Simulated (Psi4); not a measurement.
# OMP2/cc-pVDZ (density fitting for correlation) run of C2F3N (SMILES N#CC(F)(F)F)

What is the energy change on altering one bond length of C2F3N at OMP2/cc-pVDZ (density fitting for correlation)? 

The calculation is run with Psi4 1.11.

2 further runs of the same task are left out: 1 that didn't finish, 1 set aside as unsound or not needed.

**1. The molecule**

C2F3N has 6 atoms, charge 0, and is taken as a singlet. As SMILES, `N#CC(F)(F)F`. The shape is that of a PBE0-D4/def2-TZVP optimisation.

Bond lengths: N1–C2 1.146 Å, C2–C3 1.481 Å, C3–F4 1.326 Å, C3–F5 1.326 Å, C3–F6 1.326 Å. Angles: N1–C2–C3 180.0°, C2–C3–F4 110.1°, C2–C3–F5 110.1°, C2–C3–F6 110.1°, F4–C3–F5 108.8°, F4–C3–F6 108.8°, F5–C3–F6 108.8°.

**2. The energy at OMP2/cc-pVDZ (density fitting for correlation)**

The input, c2f3n.dat:

```
memory 1600 mb

molecule system {
  0 1
  N      1.022100    -1.705100     0.893500
  C      0.486200    -0.810600     0.417800
  C     -0.206400     0.345600    -0.197200
  F     -1.316000    -0.055800    -0.802300
  F      0.581500     0.927000    -1.091500
  F     -0.525200     1.234800     0.733600
  symmetry c1
  no_reorient
  no_com
}

set puream true
set e_convergence 1e-09
set d_convergence 1e-08
set scf_type pk
set num_frozen_docc 6

result, w = energy('omp2/cc-pVDZ', return_wfn=True)
print_variables()
```

The run is started by

```console
$ psi4 c2f3n.dat c2f3n.out -n 1
```

c2f3n.out:

```text
[...]
  Running in c1 symmetry.
[...]
  Nuclear repulsion =  232.270648827243122
[...]
  Multiplicity = 1
[...]
  Nalpha       = 23
  Nbeta        = 23
[...]
    Number of basis functions: 84
[...]
   @RHF iter   1:  -428.34120997265177   -8.13144e-01   7.36816e-03 DIIS/ADIIS
[...]
   @RHF iter  11:  -428.50300885330148   -3.97904e-12   4.56335e-09 DIIS
[...]
    Orbital Energies [Eh]
    ---------------------
    Doubly Occupied:
       1A    -26.388610     2A    -26.388600     3A    -26.388573
       4A    -15.643417     5A    -11.585242     6A    -11.330112
       7A     -1.789114     8A     -1.688510     9A     -1.688486
      10A     -1.280530    11A     -1.065436    12A     -0.920921
      13A     -0.875159    14A     -0.875152    15A     -0.752688
      16A     -0.752681    17A     -0.705469    18A     -0.705460
      19A     -0.689087    20A     -0.687500    21A     -0.606960
      22A     -0.529039    23A     -0.529038
[...]
  @RHF Final Energy:  -428.50300885330148
   => Energetics <=
    Nuclear Repulsion Energy =            232.2706488272431216
    One-Electron Energy =               -1053.8157504264027011
    Two-Electron Energy =                 393.0420927458580991
    Total Energy =                       -428.5030088533014805
[...]
 Multipole Moments:
 ------------------------------------------------------------------------------------
     Multipole            Electronic (a.u.)      Nuclear  (a.u.)        Total (a.u.)
 ------------------------------------------------------------------------------------
 L = 1.  Multiply by 2.5417464519 to convert [e a0] to [Debye]
 Dipole X            :          4.5080235           -4.7314963           -0.2234728
 Dipole Y            :         -7.6173894            7.9903290            0.3729396
 Dipole Z            :          5.2131312           -5.4116087           -0.1984775
 Magnitude           :                                                    0.4779303
[...]
	Warning: cc_lambda option is changed to TRUE
	For this residual convergence, default PCG convergence is:     1.00e-07
[...]
	DF-MP2 Total Energy (a.u.)         :  -429.46192932804837
[...]
	DF-MP2 Total Energy (a.u.)         :  -429.47603275604956
[...]
	DF-OMP2 Total Energy (a.u.)        :  -429.47603275605996
[...]
```

Run time: 17 s. Hardware: 1 thread of AMD EPYC 9R14 (Zen 4), shared host; peak memory 0.31 GiB.

**3. The distorted shape at the same level**

The input, c2f3n.xyz:

```xyz
6
C2F3N
N      0.391786    -2.170216     1.608934
C     -0.144114    -1.275716     1.133234
C     -0.836714    -0.119516     0.518234
F     -1.946314    -0.520916    -0.086866
F      0.581500     0.927000    -1.091500
F     -1.155514     0.769684     1.449034
```

The input, run.py:

```python
import numpy as np
from ase.calculators.psi4 import Psi4
from ase.io import read

atoms = read('c2f3n.xyz')
calc = Psi4(atoms=atoms, method='omp2', basis='cc-pVDZ', memory='1600MB', num_threads=1, charge=0, multiplicity=1, label='calc')
calc.psi4.set_options({'puream': True, 'e_convergence': 1e-09, 'd_convergence': 1e-08, 'scf_type': 'pk', 'num_frozen_docc': 6})
atoms.calc = calc

print(f'energy: {atoms.get_potential_energy():.6f} eV')
```

The run is started by

```console
$ python run.py
```

calc.dat:

```text
[...]
  Running in c1 symmetry.
[...]
  Nuclear repulsion =  205.327189441343876
[...]
  Multiplicity = 1
[...]
  Nalpha       = 23
  Nbeta        = 23
[...]
    Number of basis functions: 84
[...]
   @RHF iter   1:  -427.95364540426340   -1.22000e+00   9.48031e-03 DIIS/ADIIS
[...]
   @RHF iter  17:  -428.27503096682381   -7.27596e-12   9.98720e-09 DIIS
[...]
    Orbital Energies [Eh]
    ---------------------
    Doubly Occupied:
       1A    -26.463051     2A    -26.463017     3A    -26.237346
       4A    -15.691653     5A    -11.657107     6A    -11.380776
       7A     -1.816073     8A     -1.745888     9A     -1.440146
      10A     -1.322737    11A     -1.106198    12A     -0.943691
      13A     -0.900777    14A     -0.854426    15A     -0.782315
      16A     -0.768107    17A     -0.757940    18A     -0.652511
      19A     -0.575299    20A     -0.569876    21A     -0.554516
      22A     -0.553935    23A     -0.467829
[...]
  @RHF Final Energy:  -428.27503096682381
   => Energetics <=
    Nuclear Repulsion Energy =            205.3271894413438758
    One-Electron Energy =                -999.7940086345570307
    Two-Electron Energy =                 366.1917882263893489
    Total Energy =                       -428.2750309668238060
[...]
 Multipole Moments:
 ------------------------------------------------------------------------------------
     Multipole            Electronic (a.u.)      Nuclear  (a.u.)        Total (a.u.)
 ------------------------------------------------------------------------------------
 L = 1.  Multiply by 2.5417464519 to convert [e a0] to [Debye]
 Dipole X            :         -1.8634226            0.7611285           -1.1022941
 Dipole Y            :          1.3379518           -1.8422732           -0.5043213
 Dipole Z            :         -0.1649394            1.1561990            0.9912596
 Magnitude           :                                                    1.5658825
[...]
	Warning: cc_lambda option is changed to TRUE
	For this residual convergence, default PCG convergence is:     1.00e-07
[...]
	DF-MP2 Total Energy (a.u.)         :  -429.29195452588027
[...]
	DF-MP2 Total Energy (a.u.)         :  -429.32128757021150
[...]
	DF-OMP2 Total Energy (a.u.)        :  -429.32128757012231
[...]
```

The script printed:

```text
energy: -11682.427285 eV
```

Run time: 18 s. Hardware: 1 thread of AMD EPYC 9R14 (Zen 4), shared host; peak memory 0.32 GiB.

**4. Results**

At OMP2/cc-pVDZ (density fitting for correlation), 6 core orbitals frozen:

| quantity | value |
| --- | --- |
| first shape: total energy | -429.47603 Eh |
| first shape: HOMO energy (Hartree–Fock orbitals) | -14.40 eV |
| first shape: LUMO energy (Hartree–Fock orbitals) | 3.87 eV |
| first shape: HOMO–LUMO gap (Hartree–Fock orbitals) | 18.27 eV |
| first shape: correlation energy (6 core orbitals frozen) | -973.0 mEh |
| distorted shape: total energy | -429.32129 Eh |
| distorted shape: HOMO energy (Hartree–Fock orbitals) | -12.73 eV |
| distorted shape: LUMO energy (Hartree–Fock orbitals) | -2.27 eV |
| distorted shape: HOMO–LUMO gap (Hartree–Fock orbitals) | 10.46 eV |
| distorted shape: correlation energy (6 core orbitals frozen) | -1046.3 mEh |
| energy change with the C3–F5 bond stretched from 1.326 to 2.387 Å | 4.211 eV |

One bond (distorted shape) is far stretched, which a spin-restricted single reference describes badly; perturbation theory on it can break down and give far too much correlation. With the C3–F5 bond stretched from 1.326 to 2.387 Å the energy rises by 4.21 eV (406 kJ/mol). The first shape isn't relaxed at this level, so the change isn't measured from a minimum. A restricted reference can't describe the breaking bond well at this length.
